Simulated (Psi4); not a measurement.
# UCCSD(T)/def2-TZVPP run of AlH2O (SMILES [O][AlH2])

Aim: the vertical ionisation energy of AlH2O at UCCSD(T)/def2-TZVPP, from 2 runs. Input form: an ASE script.

The results are computed with Psi4 1.11.

4 further runs of the same task are left out: 4 that didn't finish.

## (1) The structure to begin with

The species is AlH2O (4 atoms), meant as a doublet with charge 0. As SMILES, `[O][AlH2]`. The coordinates come from a PBE0-D4/def2-TZVP relaxation.

Bond lengths: O1–Al2 1.727 Å, Al2–H3 1.578 Å, Al2–H4 1.578 Å. Angles: O1–Al2–H3 115.8°, O1–Al2–H4 115.8°, H3–Al2–H4 128.3°.

## (2) The energy at UCCSD(T)/def2-TZVPP

File run_ase.py:

```python
import numpy as np
from ase.calculators.psi4 import Psi4
from ase import Atoms

a = Atoms(['O', 'Al', 'H', 'H'], positions=[
    [0.062600, -0.856300, 1.401400],
    [0.011300, 0.029900, -0.080400],
    [-1.149600, -0.360800, -1.076000],
    [1.131100, 1.126800, -0.265300],
])
calc = Psi4(atoms=a, method='ccsd(t)', basis='def2-TZVPP', memory='1600MB', num_threads=1, charge=0, multiplicity=2, label='alh2o', reference='uhf')
calc.psi4.set_options({'puream': True, 'e_convergence': 1e-09, 'd_convergence': 1e-08, 'scf_type': 'pk', 'num_frozen_docc': 6, 'maxiter': 200})
a.calc = calc

print(f'energy: {a.get_potential_energy():.6f} eV')
```

Command:

```
$ python run_ase.py
```

alh2o.dat:

```text
[...]
  Running in c1 symmetry.
[...]
  Nuclear repulsion =   43.785130971524083
[...]
  Multiplicity = 2
[...]
  Nalpha       = 12
  Nbeta        = 11
[...]
    Number of basis functions: 101
[...]
   @UHF iter   1:  -317.53989105590119   -7.63707e-01   7.25191e-03 DIIS/ADIIS
[...]
   @UHF iter  16:  -317.96986563423383   -2.67164e-12   4.71356e-09 DIIS
[...]
   @S^2 Observed:                7.583197314E-01
[...]
    Orbital Energies [Eh]
    ---------------------
    Alpha Occupied:
       1A    -58.486895     2A    -20.598175     3A     -4.903229
       4A     -3.218985     5A     -3.216910     6A     -3.216345
       7A     -1.326062     8A     -0.634794     9A     -0.612509
      10A     -0.537547    11A     -0.515365    12A     -0.448932
    Alpha Virtual:
      13A      0.047519    14A      0.107426    15A      0.126178
      16A      0.164912    17A      0.223417    18A      0.249909
      19A      0.283192    20A      0.305454    21A      0.306594
      22A      0.345595    23A      0.359575    24A      0.403516
      25A      0.480727    26A      0.558502    27A      0.608805
[...]
  @UHF Final Energy:  -317.96986563423383
   => Energetics <=
    Nuclear Repulsion Energy =             43.7851309715240831
    One-Electron Energy =                -529.0103631686149583
    Two-Electron Energy =                 167.2553665628570343
    Total Energy =                       -317.9698656342338268
  UHF NO Occupations:
  HONO-2 :   10  A 1.9984956
  HONO-1 :   11  A 1.9981538
[...]
 Multipole Moments:
 ------------------------------------------------------------------------------------
     Multipole            Electronic (a.u.)      Nuclear  (a.u.)        Total (a.u.)
 ------------------------------------------------------------------------------------
 L = 1.  Multiply by 2.5417464519 to convert [e a0] to [Debye]
 Dipole X            :          0.0354369           -0.0547747           -0.0193378
 Dipole Y            :         -0.6059431            0.9427464            0.3368032
 Dipole Z            :          1.0126732           -1.5760525           -0.5633793
 Magnitude           :                                                    0.6566632
[...]
      * MP2 total energy                      = -318.237802594344316
[...]
      * CCSD total energy                     = -318.265565978614006
[...]
      * CCSD(T) total energy                     = -318.273551346961028
```

On the terminal:

```text
energy: -8660.664467 eV
```

Run time: 2.2 min. Hardware: 1 thread of Intel Xeon Platinum 8259CL at 2.50GHz (Skylake/Cascade Lake), shared host; peak memory 1.2 GiB.

## (3) The singlet cation, same level

File alh2o_ase.py:

```python
import numpy as np
from ase.calculators.psi4 import Psi4
from ase import Atoms

mol = Atoms(['O', 'Al', 'H', 'H'], positions=[
    [0.062600, -0.856300, 1.401400],
    [0.011300, 0.029900, -0.080400],
    [-1.149600, -0.360800, -1.076000],
    [1.131100, 1.126800, -0.265300],
])
calc = Psi4(atoms=mol, method='ccsd(t)', basis='def2-TZVPP', memory='1600MB', num_threads=1, charge=1, multiplicity=1, label='calc')
calc.psi4.set_options({'puream': True, 'e_convergence': 1e-09, 'd_convergence': 1e-08, 'scf_type': 'pk', 'num_frozen_docc': 6})
mol.calc = calc

print(f'energy: {mol.get_potential_energy():.6f} eV')
```

Command:

```
$ python alh2o_ase.py
```

calc.dat:

```text
[...]
  Running in c1 symmetry.
[...]
  Nuclear repulsion =   43.785130971524083
[...]
  Multiplicity = 1
[...]
  Nalpha       = 11
  Nbeta        = 11
[...]
    Number of basis functions: 101
[...]
   @RHF iter   1:  -316.98977497788724   -2.13591e-01   7.21426e-03 DIIS/ADIIS
[...]
   @RHF iter  12:  -317.48405418979155   -7.79323e-11   9.03629e-09 DIIS
[...]
    Orbital Energies [Eh]
    ---------------------
    Doubly Occupied:
       1A    -58.757382     2A    -21.057721     3A     -5.175515
       4A     -3.490524     5A     -3.489111     6A     -3.487295
       7A     -1.646496     8A     -0.990557     9A     -0.938940
      10A     -0.763710    11A     -0.688794
[...]
  @RHF Final Energy:  -317.48405418979155
   => Energetics <=
    Nuclear Repulsion Energy =             43.7851309715240831
    One-Electron Energy =                -521.5662821029677616
    Two-Electron Energy =                 160.2970969416521712
    Total Energy =                       -317.4840541897914932
[...]
 Multipole Moments:
 ------------------------------------------------------------------------------------
     Multipole            Electronic (a.u.)      Nuclear  (a.u.)        Total (a.u.)
 ------------------------------------------------------------------------------------
 L = 1.  Multiply by 2.5417464519 to convert [e a0] to [Debye]
 Dipole X            :          0.0456247           -0.0547747           -0.0091499
 Dipole Y            :         -0.7835359            0.9427464            0.1592105
 Dipole Z            :          1.3096104           -1.5760525           -0.2664421
 Magnitude           :                                                    0.3105207
[...]
      * MP2 total energy                      = -317.740986469182417
[...]
      * CCSD total energy                     = -317.811234332323636
[...]
      * CCSD(T) total energy                  = -317.870661479367925
```

Standard output:

```text
energy: -8649.701275 eV
```

Run time: 55 s. Hardware: 1 thread of Intel Xeon Platinum 8259CL at 2.50GHz (Skylake/Cascade Lake), shared host; peak memory 1.2 GiB.

## (4) What came out

Level: UCCSD(T)/def2-TZVPP, 6 core orbitals frozen.

```
                                                                 quantity          value
                                              doublet AlH2O: total energy  -318.27355 Eh
doublet AlH2O: HOMO energy (Hartree–Fock orbitals) (highest over α and β)      -12.22 eV
 doublet AlH2O: LUMO energy (Hartree–Fock orbitals) (lowest over α and β)        1.29 eV
               doublet AlH2O: correlation energy (6 core orbitals frozen)     -303.7 mEh
                                            doublet AlH2O: (T) correction      -7.99 mEh
                         doublet AlH2O: ⟨S²⟩ of the reference determinant          0.758
                                             doublet AlH2O: T1 diagnostic          0.026
                                             singlet cation: total energy  -317.87066 Eh
                      singlet cation: HOMO energy (Hartree–Fock orbitals)      -18.74 eV
                      singlet cation: LUMO energy (Hartree–Fock orbitals)      -10.39 eV
                    singlet cation: HOMO–LUMO gap (Hartree–Fock orbitals)        8.35 eV
              singlet cation: correlation energy (6 core orbitals frozen)     -386.6 mEh
                                           singlet cation: (T) correction     -59.43 mEh
                                            singlet cation: T1 diagnostic          0.166
                       vertical ionisation energy (to the singlet cation)      10.963 eV
```

**Reading.** The vertical ionisation energy comes to 10.96 eV (1058 kJ/mol). Only the singlet of the ionised species was computed; a triplet could lie lower. The triples (doublet AlH2O) make up 2.6 % of the correlation energy. The T1 diagnostic (singlet cation) of 0.166 is above the customary mark for such species, so a single reference may not serve. The triples (singlet cation) make up 15.4 % of the correlation energy.
